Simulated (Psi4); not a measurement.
# BH5O (B(H2O)H3): PBE/cc-pVDZ (density fitting with cc-pvdz-jkfit, sweep point 2)

What is the vertical singlet–triplet gap of BH5O (B(H2O)H3) at PBE/cc-pVDZ (density fitting with cc-pvdz-jkfit, sweep point 2)? Input form: a Python script.

The calculation is run with Psi4 1.11.

### Step 1. The structure to begin with

The species is BH5O (7 atoms), meant as a singlet with charge 0. SMILES: `[H]B([H])([H])<-O`. Geometry: relaxed at GFN2-xTB.

Bond lengths: B1–O2 1.700 Å, O2–H3 0.963 Å, O2–H4 0.962 Å, B1–H5 1.182 Å, B1–H6 1.191 Å, B1–H7 1.182 Å. Angles: B1–O2–H3 102.2°, B1–O2–H4 102.2°, O2–B1–H5 103.7°, O2–B1–H6 104.3°, O2–B1–H7 103.7°, H3–O2–H4 109.6°, H5–B1–H6 114.2°, H5–B1–H7 114.8°, H6–B1–H7 114.2°.

### Step 2. A single-point energy at PBE/cc-pVDZ (density fitting with cc-pvdz-jkfit, sweep point 2)

File run.py:

```python
import psi4

psi4.set_memory(1600000000)
psi4.set_num_threads(1)
psi4.core.set_output_file('bh5o.out', False)

molecule = psi4.geometry("""
0 1
B      0.067800    -0.111690    -0.668890
O      0.100820    -0.146640     1.030730
H     -0.836060    -0.142600     1.252490
H      0.486320     0.708910     1.244780
H      1.210120    -0.068530    -0.970290
H     -0.544260     0.876330    -0.930190
H     -0.484730    -1.115770    -0.958620
symmetry c1
""")

options = {'basis': 'cc-pVDZ', 'reference': 'rks', 'puream': True, 'scf_type': 'df', 'dft_radial_points': 99, 'dft_spherical_points': 590, 'df_basis_scf': 'cc-pvdz-jkfit'}
psi4.set_options(options)

energy_value, wavefunction = psi4.energy("PBE", molecule=molecule, return_wfn=True)
print(f'PBE energy: {energy_value:.10f} Eh')
```

Launch:

```bash
$ python run.py
```

bh5o.out:

```text
[...]
  Running in c1 symmetry.
[...]
  Nuclear repulsion =   38.322877331886730
[...]
  Multiplicity = 1
[...]
  Nalpha       = 9
  Nbeta        = 9
[...]
    Number of basis functions: 53
[...]
   @DF-RKS iter   1:  -102.69509764913883   -2.40352e-01   1.15325e-02 DIIS/ADIIS
[...]
   @DF-RKS iter   8:  -102.91151450149957   -3.59736e-09   2.26792e-07 DIIS
[...]
    Orbital Energies [Eh]
    ---------------------
    Doubly Occupied:
       1A    -18.865248     2A     -6.462887     3A     -1.024741
       4A     -0.574038     5A     -0.484971     6A     -0.399515
       7A     -0.338698     8A     -0.249015     9A     -0.241686
[...]
  @DF-RKS Final Energy:  -102.91151450149957
   => Energetics <=
    Nuclear Repulsion Energy =             38.3228773318867297
    One-Electron Energy =                -214.9218054411870753
    Two-Electron Energy =                  88.0557382477720125
    DFT Exchange-Correlation Energy =     -14.3683246399712381
    Empirical Dispersion Energy =           0.0000000000000000
    VV10 Nonlocal Energy =                  0.0000000000000000
    Total Energy =                       -102.9115145014995676
[...]
 Multipole Moments:
 ------------------------------------------------------------------------------------
     Multipole            Electronic (a.u.)      Nuclear  (a.u.)        Total (a.u.)
 ------------------------------------------------------------------------------------
 L = 1.  Multiply by 2.5417464519 to convert [e a0] to [Debye]
 Dipole X            :          0.1553179           -0.4776434           -0.3223256
 Dipole Y            :         -0.2203431            0.7347283            0.5143852
 Dipole Z            :          2.3255447           -0.7181296            1.6074151
 Magnitude           :                                                    1.7182169
[...]
```

The script printed:

```text
PBE energy: -102.9115145015 Eh
```

Run time: 6.9 s. Hardware: 1 thread of AMD EPYC 9R45 (Zen 5), shared host; peak memory 0.84 GiB.

### Step 3. The triplet at the same level

File calc.py:

```python
import psi4

psi4.set_memory(1600000000)
psi4.set_num_threads(1)
psi4.set_output_file('bh5o.out', False)

mol = psi4.geometry("""
0 3
B      0.067800    -0.111690    -0.668890
O      0.100820    -0.146640     1.030730
H     -0.836060    -0.142600     1.252490
H      0.486320     0.708910     1.244780
H      1.210120    -0.068530    -0.970290
H     -0.544260     0.876330    -0.930190
H     -0.484730    -1.115770    -0.958620
units angstrom
symmetry c1
""")

psi4.set_options({
    'basis': 'cc-pVDZ',
    'reference': 'uks',
    'puream': True,
    'scf_type': 'df',
    'dft_radial_points': 99,
    'dft_spherical_points': 590,
    'df_basis_scf': 'cc-pvdz-jkfit',
    'maxiter': 150,
})

e_tot, wfn = psi4.energy('pbe', return_wfn=True)
print('E =', round(e_tot, 9))
```

Launch:

```bash
$ python calc.py
```

bh5o.out:

```text
[...]
  Running in c1 symmetry.
[...]
  Nuclear repulsion =   38.322877331886730
[...]
  Multiplicity = 3
[...]
  Nalpha       = 10
  Nbeta        = 8
[...]
    Number of basis functions: 53
[...]
   @DF-UKS iter   1:  -102.38493675336713    6.98088e-02   1.19421e-02 ADIIS/DIIS
[...]
   @DF-UKS iter  13:  -102.67466252414131   -1.66078e-08   7.26426e-07 DIIS
[...]
   @S^2 Observed:                2.002540218E+00
[...]
    Orbital Energies [Eh]
    ---------------------
    Alpha Occupied:
       1A    -18.857799     2A     -6.544503     3A     -1.017143
       4A     -0.559831     5A     -0.535948     6A     -0.447182
       7A     -0.378401     8A     -0.348533     9A     -0.319001
      10A     -0.046470
    Alpha Virtual:
      11A      0.040507    12A      0.044052    13A      0.085955
      14A      0.112542    15A      0.115886    16A      0.200996
      17A      0.230883    18A      0.258070    19A      0.452789
      20A      0.455326    21A      0.469127    22A      0.536689
      23A      0.537436    24A      0.562293    25A      0.621883
[...]
  @DF-UKS Final Energy:  -102.67466252414131
   => Energetics <=
    Nuclear Repulsion Energy =             38.3228773318867297
    One-Electron Energy =                -214.2458999069311574
    Two-Electron Energy =                  87.5143301314741677
    DFT Exchange-Correlation Energy =     -14.2659700805710461
    Empirical Dispersion Energy =           0.0000000000000000
    VV10 Nonlocal Energy =                  0.0000000000000000
    Total Energy =                       -102.6746625241413113
[...]
 Multipole Moments:
 ------------------------------------------------------------------------------------
     Multipole            Electronic (a.u.)      Nuclear  (a.u.)        Total (a.u.)
 ------------------------------------------------------------------------------------
 L = 1.  Multiply by 2.5417464519 to convert [e a0] to [Debye]
 Dipole X            :          0.3000276           -0.4776434           -0.1776158
 Dipole Y            :         -0.4409697            0.7347283            0.2937586
 Dipole Z            :          0.6497961           -0.7181296           -0.0683335
 Magnitude           :                                                    0.3500156
[...]
```

The script printed:

```text
E = -102.674662524
```

Run time: 14 s. Hardware: 1 thread of AMD EPYC 9R45 (Zen 5), shared host; peak memory 0.84 GiB.

### Step 4. Outcome

At PBE/cc-pVDZ (density fitting with cc-pvdz-jkfit, sweep point 2):

```
                                        quantity          value
                           singlet: total energy  -102.91151 Eh
                          singlet: dipole moment         4.37 D
                            singlet: HOMO energy       -6.58 eV
                            singlet: LUMO energy       -0.80 eV
                          singlet: HOMO–LUMO gap        5.78 eV
                           triplet: total energy  -102.67466 Eh
                          triplet: dipole moment         0.89 D
     triplet: HOMO energy (highest over α and β)       -1.26 eV
                                   triplet: ⟨S²⟩          2.003
vertical energy of the triplet above the singlet       6.445 eV
```

**Reading.** At this shape the triplet lies 6.45 eV (149 kcal/mol) above the singlet.
